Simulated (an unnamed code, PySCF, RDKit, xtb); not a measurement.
# Which structure has the formula C4H9O+?, part 2 of 2

Given the formula C4H9O+ (charge +1) and nothing else, which arrangement of the atoms is the most stable in the gas at 298.15 K, and what are its properties?

xtb, the unnamed code and PySCF; isolated molecules.

### 11 c213a at CCSD(T)/def2-SVP

input.yaml

```yaml
crystal:
  periodic: [false, false, false]
  atoms:
    - {symbol: C, position_ang: [-1.368805, -0.309719, 0.324936]}
    - {symbol: C, position_ang: [-0.331019, -0.655197, -0.767163]}
    - {symbol: C, position_ang: [0.931768, 0.053241, -0.499604]}
    - {symbol: C, position_ang: [1.152525, 1.450056, -0.872789]}
    - {symbol: O, position_ang: [1.896080, -0.522823, 0.097730]}
    - {symbol: H, position_ang: [-1.024683, -0.611463, 1.323959]}
    - {symbol: H, position_ang: [-2.293064, -0.858618, 0.100263]}
    - {symbol: H, position_ang: [-1.604872, 0.763108, 0.338670]}
    - {symbol: H, position_ang: [-0.712792, -0.332725, -1.748765]}
    - {symbol: H, position_ang: [-0.157716, -1.743365, -0.801301]}
    - {symbol: H, position_ang: [1.957733, 1.910917, -0.286787]}
    - {symbol: H, position_ang: [1.463085, 1.439567, -1.937326]}
    - {symbol: H, position_ang: [0.219990, 2.029394, -0.828998]}
    - {symbol: H, position_ang: [1.731738, -1.464889, 0.296566]}
basis:
  gaussian: {orbitals: def2-SVP}
total_charge: 1
magnetization: {spin_polarized: false}
correlation: {method: ccsd_t, frozen_orbitals: {C: 1, H: 0, O: 1}}
```

Started as:

```
$ dft run input.yaml --threads 2 --pin off --max-ram 4350MiB --events-out events.jsonl --progress --plain --runs-dir runs
```

Output, shortened:

```text
Warning: RAYON_NUM_THREADS=2 ignored (pool sized by the plan → 2); use --threads N
Functional definition: HF
  name "HF"
[...]
1184 factors; integrals over basis functions are off by at most 1.3e-3 eV
[...]
mean field -6290.12398108 eV, -231.1577927055 hartree, gradient 1.3e-6 eV, S^2 0.000000; 0 other end points of the search recorded, 0 dependent functions left out
5 core orbitals not correlated: weight in the atoms' cores, before any rotation towards them, 1.000 or more for the frozen orbitals, at most 0.000 for the correlated occupied ones
reference -6290.12398108 eV, -231.1577927055 hartree; 15, 15 occupied and 95, 95 virtual orbitals, 1184 factors
second order -19.93516639 eV of doubles, -0.00000000 eV of singles
cycle   1  -20.83520964 eV  change   -9.0e-1 eV  update   1.0e-1
[...]
cycle  10  -21.49833292 eV  change    2.5e-6 eV  update   1.4e-5
perturbative correction -0.64550458 eV, -0.0237218560 hartree
Total energy: -6312.26781859 eV, -231.9715637244 hartree
```

Run time: 34 s. Hardware: 2 threads of AMD EPYC (Zen 3), shared host; peak memory 0.66 GiB.

### 12 Putting it together

Energies in kcal/mol from c843a; G adds the thermal terms to the CCSD(T)/def2-SVP + MP2/def2-TZVPP - MP2/def2-SVP energy. The columns left of the relaxed level are at the tight-binding geometries.

| label | SMILES | spin | GFN2-xTB | HF/STO-3G | r2SCAN-D4/def2-SVP | PBE0-D3(BJ)/def2-SVP | HF/def2-SVP | MP2/def2-SVP | CCSD(T)/def2-SVP + MP2/def2-TZVPP - MP2/def2-SVP | G | share at equilibrium | T1 |
| --- | --- | --- | --- | --- | --- | --- | --- | --- | --- | --- | --- | --- |
| c843a | CC[C+](C)O | singlet | 0.0 | 0.0 | 0.0 | 0.0 | 0.0 | 0.0 | 0.0 | 0.0 | 59.2 % | 0.014 |
| c213a | CC[C+](C)O | singlet | 0.8 | 0.0 | 1.1 | 1.2 | 0.7 | 0.5 | 0.1 | 0.2 | 40.8 % | 0.014 |
| c772a | CO[C+](C)C | singlet | -3.2 | -5.1 | 5.3 | 6.3 | 4.2 | 6.3 | 4.9 | 4.1 | 0.1 % | 0.015 |

Lowest found: c843a, `CC[C+](C)O`, a singlet of point group C1. Bond lengths: C1–C2 1.515 Å, C2–C3 1.466 Å, C3–C4 1.470 Å, C3–O5 1.272 Å, C1–H6 1.097 Å, C1–H7 1.099 Å, C1–H8 1.098 Å, C2–H9 1.107 Å, C2–H10 1.113 Å, C4–H11 1.108 Å, C4–H12 1.100 Å, C4–H13 1.098 Å, O5–H14 0.976 Å. Some angles: C1–C2–C3 117.2°, C2–C3–C4 122.4°, C2–C3–O5 116.6°, C4–C3–O5 121.0°, C1–C2–H9 113.6°, C1–C2–H10 112.0°, C3–C2–H9 106.8°, C3–C2–H10 103.4°, C2–C1–H6 109.4°, C2–C1–H7 111.3°.

```xyz
14

C    -1.4894   -0.2433    0.1303
C    -0.3449    0.6384   -0.3267
C     0.8012   -0.0240   -0.9555
C     1.8588    0.7226   -1.6528
O     0.8318   -1.2938   -0.8878
H    -2.2622    0.3780    0.6003
H    -1.9486   -0.7732   -0.7162
H    -1.1582   -0.9884    0.8663
H    -0.6571    1.4536   -1.0070
H     0.1132    1.1977    0.5198
H     1.5184    0.8597   -2.6981
H     2.8191    0.1867   -1.6739
H     1.9853    1.7281   -1.2290
H     1.6212   -1.7003   -1.2932
```

### 13 Density, orbitals and dipole (PBE0/def2-SVPD)

input.yaml

```yaml
crystal:
  periodic: [false, false, false]
  atoms:
    - {symbol: C, position_ang: [-1.489450, -0.243342, 0.130252]}
    - {symbol: C, position_ang: [-0.344875, 0.638404, -0.326687]}
    - {symbol: C, position_ang: [0.801215, -0.023999, -0.955514]}
    - {symbol: C, position_ang: [1.858828, 0.722607, -1.652834]}
    - {symbol: O, position_ang: [0.831762, -1.293769, -0.887818]}
    - {symbol: H, position_ang: [-2.262218, 0.378004, 0.600321]}
    - {symbol: H, position_ang: [-1.948604, -0.773175, -0.716174]}
    - {symbol: H, position_ang: [-1.158188, -0.988394, 0.866263]}
    - {symbol: H, position_ang: [-0.657095, 1.453624, -1.007041]}
    - {symbol: H, position_ang: [0.113190, 1.197666, 0.519760]}
    - {symbol: H, position_ang: [1.518404, 0.859668, -2.698130]}
    - {symbol: H, position_ang: [2.819111, 0.186668, -1.673942]}
    - {symbol: H, position_ang: [1.985287, 1.728079, -1.228952]}
    - {symbol: H, position_ang: [1.621249, -1.700349, -1.293153]}
basis:
  gaussian:
    orbitals: def2-SVPD
total_charge: 1
hamiltonian:
  xc: pbe0
output: {forces: true, orbitals: {seedname: orbitals}}
```

Started as:

```
$ dft run input.yaml --threads 2 --pin off --max-ram 4350MiB --events-out events.jsonl --progress --plain --runs-dir runs
```

Output, shortened:

```text
Warning: RAYON_NUM_THREADS=2 ignored (pool sized by the plan → 2); use --threads N
[... 2 set-up lines as earlier in the session ...]
[...]
1437 factors; their error is unknown
[...]
mean field -6323.05734822 eV, -232.3680716249 hartree, gradient 2.1e-5 eV, S^2 0.000000; 0 other end points of the search recorded, 0 dependent functions left out
[...]
reference -6323.05738356 eV, -232.3680729234 hartree; 20, 20 occupied and 155, 155 virtual orbitals, 1437 factors
[...]
Atom 9 at     0.113190     1.197666     0.519760 Å, force    -0.017598    -0.012063    -0.019442 eV/Å
Atom 10 at     1.518404     0.859668    -2.698130 Å, force     0.004321    -0.005724     0.025310 eV/Å
Atom 11 at     2.819111     0.186668    -1.673942 Å, force    -0.045074     0.017602    -0.007323 eV/Å
Atom 12 at     1.985287     1.728079    -1.228952 Å, force    -0.013967    -0.036455    -0.016955 eV/Å
Atom 13 at     1.621249    -1.700349    -1.293153 Å, force    -0.109673     0.002115     0.062258 eV/Å
Dipole moment:     0.592333     0.105939    -0.318452 e Å
```

It took 12 s on 2 threads of AMD EPYC (Zen 3), shared host; peak memory 0.43 GiB.

### 14 Frequencies after a tight-binding relaxation (GFN2-xTB)

start.xyz

```xyz
14
c843a
C     -1.489450    -0.243342     0.130252
C     -0.344875     0.638404    -0.326687
C      0.801215    -0.023999    -0.955514
C      1.858828     0.722607    -1.652834
O      0.831762    -1.293769    -0.887818
H     -2.262218     0.378004     0.600321
H     -1.948604    -0.773175    -0.716174
H     -1.158188    -0.988394     0.866263
H     -0.657095     1.453624    -1.007041
H      0.113190     1.197666     0.519760
H      1.518404     0.859668    -2.698130
H      2.819111     0.186668    -1.673942
H      1.985287     1.728079    -1.228952
H      1.621249    -1.700349    -1.293153
```

Started as:

```
$ xtb start.xyz --gfn 2 --ohess tight --chrg 1
```

Output, shortened:

```text
[...]
         ::                     SUMMARY                     ::
         :::::::::::::::::::::::::::::::::::::::::::::::::::::
         :: total energy             -16.764188900683 Eh    ::
         :: gradient norm              0.000242632403 Eh/a0 ::
         :: HOMO-LUMO gap              2.927550248339 eV    ::
         ::.................................................::
         :: SCC energy               -16.990270842969 Eh    ::
         :: -> isotropic ES            0.109055171733 Eh    ::
         :: -> anisotropic ES         -0.009392598278 Eh    ::
         :: -> anisotropic XC          0.008939230057 Eh    ::
         :: -> dispersion             -0.005549710766 Eh    ::
         :: repulsion energy           0.226081942287 Eh    ::
         :: add. restraining           0.000000000000 Eh    ::
         :: total charge               1.000000000000 e     ::
         :::::::::::::::::::::::::::::::::::::::::::::::::::::
[...]
          | TOTAL ENERGY              -16.764188900684 Eh   |
          | TOTAL ENTHALPY            -16.635940605317 Eh   |
          | TOTAL FREE ENERGY         -16.673723858096 Eh   |
          | GRADIENT NORM               0.000242615040 Eh/α |
[...]
```

### 15 Electronic excitations (TD-B3LYP/def2-SVPD)

An in-house driver calls PySCF's response routines at TD-B3LYP/def2-SVPD; it has no typed input.

Output:

```text
coarse grid: 11016 points
cycle   1  E = -232.5113335219  dE =  7.439e-01  |g| = 6.262e-01  |ddm| = 5.752e+00
cycle   2  E = -232.3828822814  dE =  1.285e-01  |g| = 1.042e+00  |ddm| = 1.914e+00
cycle   3  E = -232.5909335218  dE = -2.081e-01  |g| = 1.489e-01  |ddm| = 1.089e+00
cycle   4  E = -232.5954822172  dE = -4.549e-03  |g| = 4.500e-02  |ddm| = 2.371e-01
cycle   5  E = -232.5959186407  dE = -4.364e-04  |g| = 8.361e-03  |ddm| = 6.912e-02
cycle   6  E = -232.5959336137  dE = -1.497e-05  |g| = 2.794e-03  |ddm| = 1.988e-02
cycle   7  E = -232.5959355817  dE = -1.968e-06  |g| = 3.150e-04  |ddm| = 4.967e-03
final grid: 104392 points
cycle   8  E = -232.6436366568  dE = -3.759e-05  |g| = 4.977e-03  |ddm| = 1.114e-01
cycle   9  E = -232.6436338515  dE =  2.805e-06  |g| = 6.074e-03  |ddm| = 1.628e-02
cycle  10  E = -232.6436430179  dE = -9.166e-06  |g| = 1.007e-03  |ddm| = 8.457e-03
cycle  11  E = -232.6436431981  dE = -1.803e-07  |g| = 1.497e-04  |ddm| = 9.874e-04
cycle  12  E = -232.6436432020  dE = -3.866e-09  |g| = 5.723e-05  |ddm| = 2.629e-04
cycle  13  E = -232.6436432028  dE = -7.587e-10  |g| = 1.210e-05  |ddm| = 1.017e-04
converged SCF energy = -232.6436432028

Static polarisability (au): isotropic 50.046, principal 39.842 51.083 59.213

Singlet excitations
state   eV       nm        f      main configurations
  1   5.6837    218.1   0.02280   H->L 0.56, H-1->L 0.36
  2   5.7317    216.3   0.02360   H-1->L 0.58, H->L 0.41
  3   6.1457    201.7   0.01000   H-2->L 0.90
  4   6.9366    178.7   0.00071   H-3->L 0.95
  5   7.8067    158.8   0.00636   H-6->L 0.78, H-5->L 0.19
  6   8.0941    153.2   0.14377   H-4->L 0.54, H-5->L 0.40
  7   8.4145    147.3   0.14767   H-4->L 0.40, H-5->L 0.38, H-6->L 0.17
  8   8.7719    141.3   0.00046   H->L+1 0.99

Triplet excitations (Tamm-Dancoff, eV): 5.2317 5.4088 5.8966
```

The roots found:

| excited state | energy (eV) | strength |
| --- | --- | --- |
| 1 | 5.684 | 0.0228 |
| 2 | 5.732 | 0.0236 |
| 3 | 6.146 | 0.0100 |
| 4 | 6.937 | 0.0007 |
| 5 | 7.807 | 0.0064 |
| 6 | 8.094 | 0.1438 |
| 7 | 8.415 | 0.1477 |
| 8 | 8.772 | 0.0005 |

### 16 NMR shieldings (GIAO PBE0/pcSseg-1)

An in-house driver calls PySCF's response routines at GIAO PBE0/pcSseg-1; it has no typed input.

Output:

```text
coarse grid: 11016 points
cycle   1  E = -232.3795263848  dE =  8.127e-01  |g| = 5.925e-01  |ddm| = 3.071e+00
cycle   2  E = -232.2967908458  dE =  8.274e-02  |g| = 9.097e-01  |ddm| = 1.022e+00
cycle   3  E = -232.4499957112  dE = -1.532e-01  |g| = 1.245e-01  |ddm| = 5.848e-01
cycle   4  E = -232.4529037333  dE = -2.908e-03  |g| = 4.123e-02  |ddm| = 1.094e-01
cycle   5  E = -232.4532551270  dE = -3.514e-04  |g| = 6.275e-03  |ddm| = 3.266e-02
cycle   6  E = -232.4532629716  dE = -7.845e-06  |g| = 2.134e-03  |ddm| = 6.407e-03
final grid: 104392 points
cycle   7  E = -232.4919493920  dE = -2.021e-05  |g| = 9.608e-03  |ddm| = 2.365e-02
cycle   8  E = -232.4919235659  dE =  2.583e-05  |g| = 1.525e-02  |ddm| = 1.564e-02
cycle   9  E = -232.4919676335  dE = -4.407e-05  |g| = 1.445e-03  |ddm| = 9.657e-03
cycle  10  E = -232.4919680679  dE = -4.344e-07  |g| = 1.066e-04  |ddm| = 9.567e-04
cycle  11  E = -232.4919680699  dE = -2.045e-09  |g| = 5.760e-05  |ddm| = 1.312e-04
cycle  12  E = -232.4919680707  dE = -7.939e-10  |g| = 1.097e-05  |ddm| = 4.996e-05
converged SCF energy = -232.4919680707

GIAO shielding tensors (ppm)
atom      isotropic    diamagn.    paramagn.     s11        s22        s33       span
  0 C      177.650     246.478     -68.828    173.357    174.414    185.180     11.822
  1 C      138.776     253.675    -114.900    104.223    142.535    169.569     65.346
  2 C      -74.754     257.376    -332.129   -237.059    -97.487    110.285    347.344
  3 C      151.043     251.010     -99.967    124.609    142.079    186.441     61.832
  4 O       -9.288     394.020    -403.308   -247.392    -25.528    245.054    492.446
  5 H       29.468      27.623       1.844     24.417     26.933     37.053     12.636
  6 H       29.767      28.636       1.131     25.543     27.284     36.474     10.932
  7 H       29.462      29.579      -0.118     25.035     27.456     35.894     10.859
  8 H       27.455      29.987      -2.532     23.084     27.818     31.463      8.379
  9 H       27.774      30.602      -2.829     23.347     27.528     32.446      9.098
 10 H       27.987      25.228       2.758     24.860     25.724     33.376      8.517
 11 H       28.497      26.704       1.793     24.563     26.821     34.108      9.545
 12 H       27.630      27.613       0.018     23.808     27.450     31.634      7.826
 13 H       20.726      29.646      -8.920     18.035     20.326     23.816      5.781
```

Isotropic shieldings, averaged over atoms that the bond graph makes equivalent (absolute, not shifts):

| atoms | shielding (ppm) |
| --- | --- |
| C1 | 177.7 |
| C2 | 138.8 |
| C3 | -74.8 |
| C4 | 151.0 |
| O5 | -9.3 |
| H6, H7, H8 | 29.57 |
| H9, H10 | 27.61 |
| H11, H12, H13 | 28.04 |
| H14 | 20.73 |

### 17 One electron fewer at the same geometry (PBE0/def2-SVPD)

input.yaml, as its differences from that of step 13:

```diff
@@ -20,5 +20,7 @@
     orbitals: def2-SVPD
-total_charge: 1
+total_charge: 2
+magnetization:
+  spin_polarized: true
+  initial_magnetization: 1
 hamiltonian:
   xc: pbe0
-output: {forces: true, orbitals: {seedname: orbitals}}
```

Started as:

```
$ dft run input.yaml --threads 2 --pin off --max-ram 4350MiB --events-out events.jsonl --progress --plain --runs-dir runs
```

Output, shortened:

```text
Warning: RAYON_NUM_THREADS=2 ignored (pool sized by the plan → 2); use --threads N
[... 2 set-up lines as earlier in the session ...]
[...]
1437 factors; their error is unknown
[...]
mean field -6305.90784315 eV, -231.7378389378 hartree, gradient 6.5e-6 eV, S^2 0.754009; 6 other end points of the search recorded, 0 dependent functions left out
reference -6305.90788147 eV, -231.7378403462 hartree; 20, 19 occupied and 155, 156 virtual orbitals, 1437 factors
Total energy: -6305.90788147 eV, -231.7378403462 hartree
```

Run time: 50 s. Hardware: 2 threads of AMD EPYC (Zen 3), shared host; peak memory 0.71 GiB.

Difference from the parent: 17.15 eV.

### 18 One electron more at the same geometry (PBE0/def2-SVPD)

input.yaml, as its differences from that of step 17:

```diff
@@ -20,3 +20,2 @@
     orbitals: def2-SVPD
-total_charge: 2
 magnetization:
@@ -26 +25,3 @@
   xc: pbe0
+scf:
+  lower_state_search: "off"
```

Started as:

```
$ dft run input.yaml --threads 2 --pin off --max-ram 4350MiB --events-out events.jsonl --progress --plain --runs-dir runs
```

Output, shortened:

```text
Warning: RAYON_NUM_THREADS=2 ignored (pool sized by the plan → 2); use --threads N
[... 2 set-up lines as earlier in the session ...]
[...]
1437 factors; their error is unknown
[...]
mean field -6328.59814131 eV, -232.5716920151 hartree, gradient 5.8e-6 eV, S^2 0.754746; 0 other end points of the search recorded, 0 dependent functions left out
reference -6328.59817851 eV, -232.5716933824 hartree; 21, 20 occupied and 154, 155 virtual orbitals, 1437 factors
Total energy: -6328.59817851 eV, -232.5716933824 hartree
Checks for a lower state left out: stability, starts, cluster_reference, orbital_swaps, neighbouring_geometries, increment
```

Run time: 13 s. Hardware: 2 threads of AMD EPYC (Zen 3), shared host; peak memory 0.47 GiB.

Parent less the species with the added electron: 5.54 eV.

### 19 The triplet at the same geometry (PBE0/def2-SVPD)

input.yaml, as its differences from that of step 18:

```diff
@@ -18,10 +18,5 @@
 basis:
-  gaussian:
-    orbitals: def2-SVPD
-magnetization:
-  spin_polarized: true
-  initial_magnetization: 1
-hamiltonian:
-  xc: pbe0
-scf:
-  lower_state_search: "off"
+  gaussian: {orbitals: def2-SVPD}
+total_charge: 1
+magnetization: {spin_polarized: true, initial_magnetization: 2}
+hamiltonian: {xc: {name: PBE0}}
```

Started as:

```
$ dft run input.yaml --threads 2 --pin off --max-ram 4350MiB --events-out events.jsonl --progress --plain --runs-dir runs
```

Output, shortened:

```text
Warning: RAYON_NUM_THREADS=2 ignored (pool sized by the plan → 2); use --threads N
[... 2 set-up lines as earlier in the session ...]
[...]
1437 factors; their error is unknown
[...]
mean field -6317.47601243 eV, -232.1629613176 hartree, gradient 8.5e-6 eV, S^2 2.005754; 6 other end points of the search recorded, 0 dependent functions left out
reference -6317.47604784 eV, -232.1629626192 hartree; 21, 19 occupied and 154, 156 virtual orbitals, 1437 factors
Total energy: -6317.47604784 eV, -232.1629626192 hartree
```

It took 33 s on 2 threads of AMD EPYC (Zen 3), shared host; peak memory 0.52 GiB.

It lies 5.58 eV above the singlet.

### 20 Summary of results

The summary covers parts 1 to 2.

| quantity | value |
| --- | --- |
| lowest structure found | CC[C+](C)O, singlet, C1 |
| next finalist | CC[C+](C)O, singlet, 0.2 kcal/mol higher in G |
| share at equilibrium, among the finalists | 59.2 % |
| funnel | 87 starts, 77 minima at GFN2-xTB, 18 screening runs, 6 relaxed, 3 ranked |
| harmonic wavenumbers, lowest and highest (PBE0-D3(BJ)/def2-SVP) | 76 and 3718 cm⁻¹ |
| rotational constants, same geometry | 0.3077, 0.1193, 0.09059 cm⁻¹ |
| HOMO energy (PBE0/def2-SVPD) | -14.72 eV |
| LUMO energy (PBE0/def2-SVPD) | -7.68 eV |
| HOMO–LUMO gap (PBE0/def2-SVPD) | 7.04 eV |
| lowest excitation (TD-B3LYP/def2-SVPD) | 5.68 eV (f = 0.023) |
| strongest of the states computed, same level | 8.41 eV (f = 0.148) |
| lowest triplet excitation, same level, Tamm-Dancoff | 5.23 eV |
| vertical ionisation energy | 17.15 eV |
| vertical recombination energy (electron added) | 5.54 eV |
| vertical triplet less singlet | +5.58 eV |

In words: The lowest structure found is `CC[C+](C)O`. The next finalist is drawn with the same bonds. At 0.2 kcal/mol the two aren't resolved. r2SCAN-D4/def2-SVP, PBE0-D3(BJ)/def2-SVP, HF/def2-SVP and MP2/def2-SVP already put its bonding pattern lowest among the structures in one piece; GFN2-xTB favours the singlet CO[C+](C)C; HF/STO-3G favours the singlet C1CC[OH+]C1 (c560a, not a finalist). 11 minima inside the window were never screened. The search is not exhaustive (a finite list of starts, one conformer a finalist), so a lower isomer can't be ruled out. Patterns outside the rules of the enumeration were met only by chance.
